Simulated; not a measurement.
The input, for the program:

```yaml
crystal:
  periodic: [false, false, false]
  atoms:
    - {symbol: O, position_ang: [0.000000, 0.000000, -1.382200]}
    - {symbol: O, position_ang: [0.000000, 0.000000, -0.079800]}
    - {symbol: Si, position_ang: [0.000000, 0.000000, 1.462000]}
basis:
  gaussian: {orbitals: 6-31G}
magnetization: {spin_polarized: false}
hamiltonian: {xc: {name: PBE}, pseudopotentials: {relativity: scalar}}
correlation: {method: ccsdt, electrons: all}
```

```sh
$ dft run in.yaml --threads 1 --pin off --events-out ev --progress --plain --max-ram 2393MiB
```

The program prints:

```
550 factors; integrals over basis functions are off by at most 4.4e-8 eV
mean field evaluation 1: about -11965.3898 eV, gradient 5.8e1 eV
mean field evaluation 2: about -11965.3690 eV, gradient 5.9e1 eV
mean field evaluation 4: about -11959.3901 eV, gradient 8.5e1 eV
mean field evaluation 8: about -11974.7149 eV, gradient 2.8e0 eV
mean field evaluation 16: about -11974.7286 eV, gradient 1.6e-4 eV
mean field evaluation 32: about -11934.0851 eV, gradient 7.9e1 eV
mean field -11974.72856088 eV, -440.0631578498 hartree, gradient 7.7e-7 eV, S^2 0.000000; 0 other end points of the search recorded, 0 dependent functions left out
reference -11944.43421353 eV, -438.9498611191 hartree; 15, 15 occupied and 16, 16 virtual orbitals, 550 factors
second order -11.33659429 eV of doubles, -1.36620077 eV of singles
cycle   1  -7.50102932 eV  change     4.9e0 eV  update   5.6e-1
cycle   2  -10.40620540 eV  change    -2.9e0 eV  update   8.8e-1
cycle   3  -10.63687167 eV  change   -2.3e-1 eV  update   6.2e-2
cycle   4  -10.85577280 eV  change   -2.2e-1 eV  update   2.8e-2
cycle   5  -10.83310933 eV  change    2.3e-2 eV  update   2.8e-2
cycle   6  -10.83465420 eV  change   -1.5e-3 eV  update   8.6e-3
cycle   7  -10.84464825 eV  change   -1.0e-2 eV  update   4.8e-3
cycle   8  -10.84742570 eV  change   -2.8e-3 eV  update   2.5e-3
cycle   9  -10.84463113 eV  change    2.8e-3 eV  update   1.4e-3
cycle  10  -10.84441234 eV  change    2.2e-4 eV  update   3.8e-4
cycle  11  -10.84447388 eV  change   -6.2e-5 eV  update   1.9e-4
cycle  12  -10.84477705 eV  change   -3.0e-4 eV  update   9.7e-5
cycle  13  -10.84480808 eV  change   -3.1e-5 eV  update   5.1e-5
cycle  14  -10.84465924 eV  change    1.5e-4 eV  update   3.1e-5
cycle  15  -10.84469446 eV  change   -3.5e-5 eV  update   1.4e-5
cycle  16  -10.84468890 eV  change    5.6e-6 eV  update   7.9e-6
cycle  17  -10.84467088 eV  change    1.8e-5 eV  update   5.8e-6
cycle  18  -10.84466921 eV  change    1.7e-6 eV  update   2.1e-6
Total energy: -11955.27888275 eV, -439.3483953619 hartree
Relativity: scalar
```

Ran on 1 thread of Arm Neoverse V1, shared host: 7 s wall, 0.21 GiB peak host memory.
